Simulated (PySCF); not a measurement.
**PH2 (SMILES [PH2]): U-r2SCAN/6-31G**

Aim: the vertical doublet–quartet gap of PH2 at U-r2SCAN/6-31G, from 2 runs. 

The calculation is run with PySCF 2.14.0.

13 further runs of the same task are left out: 2 that didn't finish, 11 set aside as unsound or not needed.

### Step 1. The molecule

PH2: 3 atoms, total charge 0, spin state doublet. SMILES: `[PH2]`. The shape is that of a GFN2-xTB optimisation.

Bond lengths: P1–H2 1.392 Å, P1–H3 1.392 Å. Angles: H2–P1–H3 91.4°.

### Step 2. The energy at U-r2SCAN/6-31G

job.py

```python
# [PH2]
from pyscf import gto, dft

mol = gto.M(
    atom='P 0.514470 -0.302750 0.252680; H 0.111510 1.027360 0.172420; H -0.625980 -0.724620 -0.425100',
    spin=1,
    basis='6-31g',
    max_memory=1860,
    charge=0,
    verbose=3,
)

mf = dft.UKS(mol, xc='r2scan')
mf.grids.level = 5
mf.conv_tol = 1e-10
mf.kernel()
if not mf.converged:
    mf = mf.newton().run(mf.mo_coeff, mf.mo_occ)

e_tot = mf.e_tot
print('E(%s) = %.9f' % ('R2SCAN', e_tot))
```

The run is started by

```bash
$ OMP_NUM_THREADS=1 python job.py
```

Output:

```text
WARN: HOMO -0.216166778778852 >= LUMO -0.21616677877885

converged SCF energy = -342.424063597321  <S^2> = 0.75307813  2S+1 = 2.0030758
E(R2SCAN) = -342.424063597
```

It took 2.6 s on 1 thread of Intel Xeon Platinum 8488C (Sapphire Rapids), shared host; peak memory 0.19 GiB.

### Step 3. The quartet

geometry.xyz

```xyz
3
H2P
P      0.514470    -0.302750     0.252680
H      0.111510     1.027360     0.172420
H     -0.625980    -0.724620    -0.425100
```

calc.py

```python
from pyscf import gto, dft

mol = gto.M(
    atom='geometry.xyz',
    basis='6-31g',
    verbose=3,
    max_memory=1860,
    charge=0,
    spin=3,
)

mf = dft.UKS(mol, xc='r2scan')
mf.grids.level = 5
mf.conv_tol = 1e-10
mf.kernel()
if not mf.converged:
    mf = mf.newton().run(mf.mo_coeff, mf.mo_occ)

e_tot = mf.e_tot
print('E = %.10f Eh' % e_tot)
```

The run is started by

```bash
$ OMP_NUM_THREADS=1 python calc.py
```

Output:

```text
WARN: HOMO 0.0138440248049071 >= LUMO -0.311226825783697

WARN: HOMO -0.0443226099600326 >= LUMO -0.247407601868293

WARN: HOMO -0.0353439973772526 >= LUMO -0.225547262883135

WARN: HOMO -0.0361263317427055 >= LUMO -0.225861560573468

WARN: HOMO -0.0363745403468618 >= LUMO -0.225907638652849

WARN: HOMO -0.0363226986722754 >= LUMO -0.225839486708286

WARN: HOMO -0.0363248124991739 >= LUMO -0.225844140172152

WARN: HOMO -0.0363243004015192 >= LUMO -0.225843660078347

WARN: HOMO -0.036324254713643 >= LUMO -0.225843633927751

converged SCF energy = -342.177518826661  <S^2> = 3.75083  2S+1 = 4.000415
E = -342.1775188267 Eh
```

Run time: 2.6 s. Hardware: 1 thread of Intel Xeon Platinum 8488C (Sapphire Rapids), shared host; peak memory 0.19 GiB.

### Step 4. Results

Level: U-r2SCAN/6-31G.

```
                                        quantity          value
                           doublet: total energy  -342.42406 Eh
                          doublet: dipole moment         1.42 D
     doublet: HOMO energy (highest over α and β)       -6.42 eV
      doublet: LUMO energy (lowest over α and β)       -3.81 eV
                                   doublet: ⟨S²⟩          0.753
                           quartet: total energy  -342.17752 Eh
                          quartet: dipole moment         0.04 D
     quartet: HOMO energy (highest over α and β)       -0.99 eV
                                   quartet: ⟨S²⟩          3.751
vertical energy of the quartet above the doublet       6.709 eV
```

**Reading.** At this shape the quartet lies 6.71 eV (155 kcal/mol) above the doublet. Mulliken charges (doublet) run from -0.04 on H2 to +0.09 on P1; they depend strongly on the basis.
